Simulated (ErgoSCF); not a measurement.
**A workflow on singlet BClF+**

Wanted: a series of 8 runs (UOLYP/pcseg-0, UOLYP/pcseg-1, UOLYP/pcseg-2, UHF/def2-SVP) of BClF. Among other things, some runs vary the subspace error. 

The results are computed with ErgoSCF 3.8.

6 further runs of the same task are left out: 6 set aside as unsound or not needed. Runs told in other sessions of the task aren't counted.

**1. The molecule**

BClF+ has 3 atoms, charge +1, and is taken as a singlet. As SMILES of the parent species, `F[B]Cl`. Geometry: relaxed at GFN2-xTB. That shape belongs to the parent species and isn't relaxed for this state.

Bond lengths: F1–B2 1.321 Å, B2–Cl3 1.698 Å. Angles: F1–B2–Cl3 118.2°.

**2. The energy at UOLYP/pcseg-0 (run 1)**

The input, ergo.in:

```
set_nthreads(1)
molecule_inline Angstrom
F        0.525930       1.064250       0.395700
B       -0.391190       0.306940      -0.178100
Cl      -0.134740      -1.371190      -0.217610
EOF
scf.convergence_threshold = 1e-06
scf.max_number_of_iterations = 70
scf.force_unrestricted = 1
basis = "pcseg-0"
tmpdir = "."
scf.use_diagonalization = 1
charge = 1
scf.output_mulliken_pop = 1
run "OLYP"
```

The basis set pcseg-0 is read from a file made from the Basis Set Exchange's data (not shown).

On the command line:

```console
$ ergo < ergo.in
```

The log of the run, cut to the lines that bear on the results:

```text
[...]
INDF Weighted mixed functional:
[...]
INSC Energy   1 =       -407.93398697912
[...]
INDE E_LUMO =         -0.49166292303
[...]
INSC Energy  27 =       -583.63366901474  ( diff     -0.000000000007731 )
[...]
RESC CONVERGED after  27 iterations.
RESC FINAL ENERGY:       -583.63366901474
RESC FINAL <S2> =         -0.00000000000
[...]
INSC SCF: dipole_moment_x [atomic units] =      -0.84799979
INSC SCF: dipole_moment_y [atomic units] =      -0.03643894
INSC SCF: dipole_moment_z [atomic units] =      -0.46032437
[...]
```

Wall time 4.2 s (1 thread of Intel Xeon Platinum 8259CL at 2.50GHz (Skylake/Cascade Lake), shared host).

**3. Doublet neutral BClF: a single-point energy at UOLYP/pcseg-1 (run 2)**

ergo.in, as its differences from that of step 2:

```diff
@@ -8,7 +8,7 @@
 scf.max_number_of_iterations = 70
-scf.force_unrestricted = 1
-basis = "pcseg-0"
+spin_polarization = 1
+basis = "pcseg-1"
 tmpdir = "."
 scf.use_diagonalization = 1
-charge = 1
+charge = 0
 scf.output_mulliken_pop = 1
```

The basis set pcseg-1 is read from a file made from the Basis Set Exchange's data (not shown).

On the command line:

```console
$ ergo < ergo.in
```

The log of the run, cut to the lines that bear on the results:

```text
[...]
INDF Weighted mixed functional:
[...]
INSC Energy   1 =       -307.38455765433
[...]
INDE E_LUMO =         -0.11122494028
[...]
INSC Energy  22 =       -584.85117314511  ( diff     -0.000000000079808 )
[...]
RESC CONVERGED after  22 iterations.
RESC FINAL ENERGY:       -584.85117314511
RESC FINAL <S2> =          0.75244173210
[...]
INSC SCF: dipole_moment_x [atomic units] =      -0.04900882
INSC SCF: dipole_moment_y [atomic units] =      -0.02889314
INSC SCF: dipole_moment_z [atomic units] =      -0.02943707
[...]
```

It took 10 s on 1 thread of Intel Xeon Platinum 8259CL at 2.50GHz (Skylake/Cascade Lake), shared host.

**4. The energy at UOLYP/pcseg-1 (run 3)**

ergo.in, as its differences from that of step 3:

```diff
@@ -8,3 +8,3 @@
 scf.max_number_of_iterations = 70
-spin_polarization = 1
+scf.force_unrestricted = 1
 basis = "pcseg-1"
@@ -12,3 +12,3 @@
 scf.use_diagonalization = 1
-charge = 0
+charge = 1
 scf.output_mulliken_pop = 1
```

The basis set pcseg-1 is read from a file made from the Basis Set Exchange's data (not shown).

On the command line:

```console
$ ergo < ergo.in
```

The log of the run, cut to the lines that bear on the results:

```text
[...]
INDF Weighted mixed functional:
[...]
INSC Energy   1 =       -301.07007838812
[...]
INDE E_LUMO =         -0.47901495823
[...]
INSC Energy  27 =       -584.50489484996  ( diff     -0.000000000331283 )
[...]
RESC CONVERGED after  27 iterations.
RESC FINAL ENERGY:       -584.50489484996
RESC FINAL <S2> =         -0.00000000000
[...]
INSC SCF: dipole_moment_x [atomic units] =      -0.78366745
INSC SCF: dipole_moment_y [atomic units] =      -0.20403452
INSC SCF: dipole_moment_z [atomic units] =      -0.44343061
[...]
```

Wall time 12 s (1 thread of Intel Xeon Platinum 8259CL at 2.50GHz (Skylake/Cascade Lake), shared host).

Runs 4 to 7 aren't shown in full; the table further down has their settings and results.

**5. Doublet neutral BClF: the energy at UHF/def2-SVP (subspace error 1e-08) (run 8)**

The input, molecule.xyz:

```xyz
3
BClF
F      0.525930     1.064250     0.395700
B     -0.391190     0.306940    -0.178100
Cl    -0.134740    -1.371190    -0.217610
```

The input, job.ego:

```
set_nthreads(1)
molecule "molecule.xyz"
scf.output_mulliken_pop = 1
scf.max_number_of_iterations = 70
basis = "def2-SVP"
tmpdir = "."
scf.purification_subspace_err_limit = 1e-08
spin_polarization = 1
run "HF"
```

The basis set def2-SVP is read from a file made from the Basis Set Exchange's data (not shown).

On the command line:

```console
$ ergo < job.ego
```

The log of the run, cut to the lines that bear on the results:

```text
[...]
INSC SCF_general constructor, number of basis functions: 46
[...]
INSC Energy   1 =       -302.92698046401
[...]
INDE PURIFICATION CONVERGED after 57 iterations
[...]
INDE PURIFICATION CONVERGED after 49 iterations
[...]
INDE PURIFICATION CONVERGED after 28 iterations
[...]
INDE E(LUMO) - E(HOMO) <=          0.61501364808 =         16.73537400447 eV
[...]
INSC Energy  17 =       -583.41156864721  ( diff     -0.000000000015120 )
[...]
RESC CONVERGED after  17 iterations.
RESC FINAL ENERGY:       -583.41156864721
RESC FINAL <S2> =          0.75331935222
[...]
INSC SCF: dipole_moment_x [atomic units] =      -0.21114499
INSC SCF: dipole_moment_y [atomic units] =      -0.05159702
INSC SCF: dipole_moment_z [atomic units] =      -0.11911568
[...]
```

Run time: 12 s. Hardware: 1 thread of Intel Xeon Platinum 8259CL at 2.50GHz (Skylake/Cascade Lake), shared host.

**6. Overview of the runs**

| run | level | subspace error | solver | partner | energy (Eh) | wall time |
| --- | --- | --- | --- | --- | --- | --- |
| 1 | UOLYP/pcseg-0 | – | diagonalisation | cation | -583.633669 | 4.2 s |
| 2 | UOLYP/pcseg-1 | – | diagonalisation | base | -584.851173 | 10 s |
| 3 | UOLYP/pcseg-1 | – | diagonalisation | cation | -584.504895 | 12 s |
| 4 | UOLYP/pcseg-2 | – | diagonalisation | base | -584.971053 | 2 min |
| 5 | UOLYP/pcseg-2 | – | diagonalisation | cation | -584.627263 | 1.8 min |
| 6 | UHF/def2-SVP (subspace error 0.0001) | 0.0001 | purification | base | -583.411569 | 12 s |
| 7 | UHF/def2-SVP (subspace error 1e-06) | 1e-06 | purification | base | -583.411569 | 12 s |
| 8 | UHF/def2-SVP (subspace error 1e-08) | 1e-08 | purification | base | -583.411569 | 12 s |

**7. Summary of results**

| quantity | value |
| --- | --- |
| doublet neutral BClF, run 8: total energy | -583.41157 Eh |
| doublet neutral BClF, run 8: dipole moment | 0.63 D |
| doublet neutral BClF, run 8: ⟨S²⟩ | 0.753 |
| vertical ionisation energy (to the singlet cation), UOLYP/pcseg-1 | 9.423 eV |
| vertical ionisation energy (to the singlet cation), UOLYP/pcseg-2 | 9.355 eV |

At UOLYP/pcseg-1: removing an electron at fixed nuclei costs 9.42 eV (909 kJ/mol). Only the singlet of the ionised species was computed; a triplet could lie lower. At UOLYP/pcseg-2: the vertical ionisation energy comes to 9.36 eV (903 kJ/mol). Over runs 2, 4, 6, 7, 8 the dipole moment (its size) runs from 0.16 D (UOLYP/pcseg-1) to 0.63 D (UHF/def2-SVP). The two ends differ in method and basis. All runs together took 4.9 min, the longest 2 min.
